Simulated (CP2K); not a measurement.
# IPEA1-xTB run of BNH5O− (SMILES N[BH2-]O)

Aim: the energy difference between two shapes of BNH5O− at IPEA1-xTB, from 2 runs. 

The calculation is run with CP2K 2026.2.

2 further runs of the same task are left out: 1 that didn't finish, 1 set aside as unsound or not needed.

## Step 1: The system as given

BNH5O− has 8 atoms, charge -1, and is taken as a singlet. SMILES: `N[BH2-]O`. The shape is that of a GFN2-xTB optimisation. This is one conformer, not always the lowest.

Bond lengths: N1–B2 1.548 Å, B2–O3 1.498 Å, N1–H4 1.016 Å, N1–H5 1.017 Å, B2–H6 1.242 Å, B2–H7 1.275 Å, O3–H8 0.956 Å. Angles: N1–B2–O3 107.9°, N1–B2–H6 109.4°, N1–B2–H7 111.4°, O3–B2–H6 111.4°, O3–B2–H7 109.2°, B2–N1–H4 107.4°, B2–N1–H5 108.8°, B2–O3–H8 105.7°, H6–B2–H7 107.5°, H4–N1–H5 105.7°.

## Step 2: Energy and gradient at IPEA1-xTB

Input file qs.inp:

```
&GLOBAL
  PROJECT_NAME qs
  RUN_TYPE ENERGY_FORCE
  PRINT_LEVEL MEDIUM
&END GLOBAL

&FORCE_EVAL
  METHOD QS
  &DFT
    CHARGE -1
    MULTIPLICITY 1
    &QS
      METHOD XTB
      EPS_DEFAULT 1.0E-10
      &XTB
        GFN_TYPE TBLITE
        &TBLITE
          METHOD IPEA1
        &END TBLITE
        CHECK_ATOMIC_CHARGES F
      &END XTB
    &END QS
    ! cluster boundary conditions
    &POISSON
      PERIODIC NONE
      POISSON_SOLVER ANALYTIC
    &END POISSON
    &SCF
      SCF_GUESS ATOMIC
      EPS_SCF 1.0E-06
      MAX_SCF 150
      ADDED_MOS 4
      &DIAGONALIZATION
        ALGORITHM STANDARD
      &END DIAGONALIZATION
      &MIXING
        METHOD DIRECT_P_MIXING
        ALPHA 0.4
      &END MIXING
      &SMEAR ON
        METHOD FERMI_DIRAC
        ELECTRONIC_TEMPERATURE [K] 300
      &END SMEAR
    &END SCF
    ! extra output
    &PRINT
      &MOMENTS
        PERIODIC F
        REFERENCE COM
        MAX_MOMENT 1
      &END MOMENTS
      &MO ON
        ENERGIES T
        OCCUPATION_NUMBERS T
        NDIGITS 6
        &EACH
          QS_SCF 0
        &END EACH
        ADD_LAST NUMERIC
      &END MO
      &HIRSHFELD OFF
      &END HIRSHFELD
    &END PRINT
  &END DFT
  ! structure
  &SUBSYS
    ! box in angstrom
    &CELL
      ABC [angstrom] 12.6 12.7 12
      PERIODIC NONE
    &END CELL
    &COORD
      SCALED T
      N    0.42265556   0.54232205   0.46882917
      B    0.53718968   0.51566614   0.50601917
      O    0.53788413   0.40447874   0.54778583
      H    0.39546905   0.48040079   0.42343917
      H    0.42525317   0.60435984   0.41525167
      H    0.56540079   0.57835827   0.57971833
      H    0.60260714   0.52411575   0.42545500
      H    0.60453095   0.39564016   0.58474833
    &END COORD
  &END SUBSYS
  &PRINT
    &FORCES ON
    &END FORCES
  &END PRINT
&END FORCE_EVAL
```

Run with:

```bash
$ OMP_NUM_THREADS=1 cp2k.psmp -i qs.inp -o qs.out
```

Standard output, shortened:

```text
CP2K| version string:                                       CP2K version 2026.2
[...]
 GLOBAL| Method name                                                        CP2K
[...]
 GLOBAL| Run type                                                   ENERGY_FORCE
[...]
                             - Atoms:                                          8
[...]
                             - Spherical basis functions:                     25
[...]
 Number of electrons:                                                         20
[...]
  *** SCF run converged in    15 steps ***
[...]
  Fermi energy:                                                -0.07651091022100
[...]
 TB_DIPOLE| Moment [Debye]         -1.05150156      -1.15566547      -0.24983003
 TB_DIPOLE| Derivative [a.u.]       0.00000000       0.00000000       0.00000000
[...]
 ENERGY| Total FORCE_EVAL ( QS ) energy [hartree]            -13.262570442436875
 FORCES| Atomic forces [hartree/bohr]
 FORCES|   Atom     x               y               z               |f|
 FORCES|      1  1.64847519E-02 -8.11755656E-03  5.79060433E-03   1.92658472E-02
 FORCES|      2  1.25029817E-02 -8.10798421E-04  6.42567629E-03   1.40808828E-02
 FORCES|      3 -1.96130241E-03  2.79241957E-02 -7.57538684E-03   2.89998948E-02
 FORCES|      4 -1.03147965E-02 -3.96781909E-03 -8.22758109E-03   1.37779427E-02
 FORCES|      5 -7.83891250E-03  7.56172962E-03 -5.03404308E-03   1.19987455E-02
 FORCES|      6 -2.67736531E-03 -6.97888856E-03 -7.55210277E-03   1.06257906E-02
 FORCES|      7 -1.15021509E-02 -1.31926468E-03  9.13751469E-03   1.47490376E-02
 FORCES|      8  5.30679406E-03 -1.42915980E-02  7.03531848E-03   1.67901025E-02
 FORCES| Sum     3.46944695E-17 -2.08166817E-17 -1.40512602E-16
 FORCES| Total atomic force                                       1.46221858E-16
[...]
```

Run time: 0.28 s. Hardware: 1 thread of Arm Neoverse V1, shared host.

## Step 3: The distorted shape at the same level

Input file molecule.inp:

```
&GLOBAL
    PROJECT molecule
    RUN_TYPE ENERGY_FORCE
    PRINT_LEVEL MEDIUM
&END
&FORCE_EVAL
    METHOD Quickstep
    &DFT
        CHARGE -1
        MULTIPLICITY 1
        # Quickstep
        &QS
            METHOD XTB
            EPS_DEFAULT 1.0E-10
            &XTB
                GFN_TYPE TBLITE
                &TBLITE
                    METHOD IPEA1
                &END
                CHECK_ATOMIC_CHARGES F
            &END
        &END
        # cluster boundary conditions
        &POISSON
            PERIODIC NONE
            POISSON_SOLVER ANALYTIC
        &END
        # self-consistent field
        &SCF
            SCF_GUESS ATOMIC
            EPS_SCF 1.0E-06
            MAX_SCF 150
            ADDED_MOS 4
            &DIAGONALIZATION
                ALGORITHM STANDARD
            &END
            &MIXING
                METHOD DIRECT_P_MIXING
                ALPHA 0.4
            &END
            &SMEAR ON
                METHOD FERMI_DIRAC
                ELECTRONIC_TEMPERATURE [K] 300
            &END
        &END
        # extra output
        &PRINT
            &MOMENTS
                PERIODIC F
                REFERENCE COM
                MAX_MOMENT 1
            &END
            &MO ON
                ENERGIES T
                OCCUPATION_NUMBERS T
                NDIGITS 6
                &EACH
                    QS_SCF 0
                &END
                ADD_LAST NUMERIC
            &END
            &HIRSHFELD OFF
            &END
        &END
    &END
    # structure
    &SUBSYS
        &CELL
            ABC [angstrom] 12.6 12.6 12
            PERIODIC NONE
        &END
        &COORD
            SCALED T
            N    0.42166222   0.54345766   0.46873117
            B    0.53805595   0.51606258   0.50252567
            O    0.53822333   0.40323393   0.54915842
            H    0.39500524   0.48079845   0.42365083
            H    0.42453333   0.60365313   0.41603208
            H    0.56441071   0.58021996   0.57634200
            H    0.60129270   0.52434488   0.42337458
            H    0.60499476   0.39634687   0.58396792
        &END
    &END
    &PRINT
        &FORCES ON
        &END
    &END
&END
```

Run with:

```bash
$ OMP_NUM_THREADS=1 cp2k.psmp molecule.inp > molecule.out
```

Standard output, shortened:

```text
CP2K| version string:                                       CP2K version 2026.2
[...]
 GLOBAL| Method name                                                        CP2K
[...]
 GLOBAL| Run type                                                   ENERGY_FORCE
[...]
                             - Atoms:                                          8
[...]
                             - Spherical basis functions:                     25
[...]
 Number of electrons:                                                         20
[...]
  *** SCF run converged in    14 steps ***
[...]
  Fermi energy:                                                -0.07650114147712
[...]
 TB_DIPOLE| Moment [Debye]         -0.95829582      -1.08156156      -0.31422863
 TB_DIPOLE| Derivative [a.u.]       0.00000000       0.00000000       0.00000000
[...]
 ENERGY| Total FORCE_EVAL ( QS ) energy [hartree]            -13.258353538430820
 FORCES| Atomic forces [hartree/bohr]
 FORCES|   Atom     x               y               z               |f|
 FORCES|      1  2.35527894E-02 -3.60728827E-02  2.39748839E-02   4.93029595E-02
 FORCES|      2 -2.92719051E-03 -7.10769457E-03  2.75322133E-02   2.85851453E-02
 FORCES|      3 -1.42649749E-02  4.27085334E-02 -2.42477445E-02   5.11415824E-02
 FORCES|      4 -1.33435447E-02 -6.55969081E-03 -8.98898151E-03   1.73747379E-02
 FORCES|      5 -8.17294930E-03  3.48768744E-02 -2.62363890E-02   4.44020447E-02
 FORCES|      6  1.18878553E-03 -8.14604599E-03 -8.62452308E-03   1.19228216E-02
 FORCES|      7 -5.86401094E-03 -3.09889006E-03  1.39711328E-03   6.77802843E-03
 FORCES|      8  1.98310955E-02 -1.66002037E-02  1.51934277E-02   2.99946554E-02
 FORCES| Sum    -1.04083409E-17  8.32667268E-17 -9.54097912E-17
 FORCES| Total atomic force                                       1.27061834E-16
[...]
```

Wall time 0.28 s (1 thread of Arm Neoverse V1, shared host).

## Step 4: Results

At IPEA1-xTB:

| quantity | value |
| --- | --- |
| first shape: total energy | -13.26257 Eh |
| first shape: HOMO energy | -5.79 eV |
| first shape: LUMO energy | -1.19 eV |
| first shape: HOMO–LUMO gap | 4.60 eV |
| first shape: largest force on an atom | 1.491 eV/Å |
| distorted shape: total energy | -13.25835 Eh |
| distorted shape: HOMO energy | -5.85 eV |
| distorted shape: LUMO energy | -1.19 eV |
| distorted shape: HOMO–LUMO gap | 4.67 eV |
| distorted shape: largest force on an atom | 2.630 eV/Å |
| energy change with the atoms displaced | 0.115 eV |

**Reading.** With the atoms displaced the energy rises by 0.11 eV (2.6 kcal/mol). The first shape isn't relaxed at this level, so the change isn't measured from a minimum. The largest force (first shape) is 1.49 eV/Å: the shape isn't a stationary point for this species at this level.
